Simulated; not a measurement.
## SnCl₂ (Pnma, No. 62)

The numbers are results of dielectric-dependent PBEsol hybrid (PAW), not measurements.

Run with plane-wave cutoff 460 eV, 4×6×4 k mesh (along the axes of the cell as run), Fermi–Dirac smearing 0.01 eV, exact-exchange fraction 0.193 as found, scalar-relativistic PAW data made under PBE.

Cell (measured lattice):

```cif
data_Cl8Sn4
_chemical_formula_sum 'Cl8 Sn4'
_space_group_name_H-M_alt 'Pnma'
_space_group_IT_number 62
_space_group_name_Hall '-P 2ac 2n'
_cell_length_a 7.79300
_cell_length_b 4.43000
_cell_length_c 9.20700
_cell_angle_alpha 90.000
_cell_angle_beta 90.000
_cell_angle_gamma 90.000
loop_
_atom_site_label
_atom_site_type_symbol
_atom_site_symmetry_multiplicity
_atom_site_Wyckoff_symbol
_atom_site_fract_x
_atom_site_fract_y
_atom_site_fract_z
_atom_site_occupancy
Cl1 Cl 4 c 0.02200 0.25000 0.15500 1
Cl2 Cl 4 c 0.14400 0.25000 0.57500 1
Sn1 Sn 4 c 0.23100 0.25000 0.92600 1
```

```
Property                                       Value
-------------------------------------------  -------
band gap                                     4.12 eV
smallest direct gap on the k points sampled  4.43 eV
direct gap at Γ                              4.63 eV
```

Note: cell and atoms aren't relaxed at this level (largest force component 0.22 eV/Å, pressure -1.6 GPa).

Spin–orbit coupling is not included.

Static lattice: no zero-point or thermal effects.
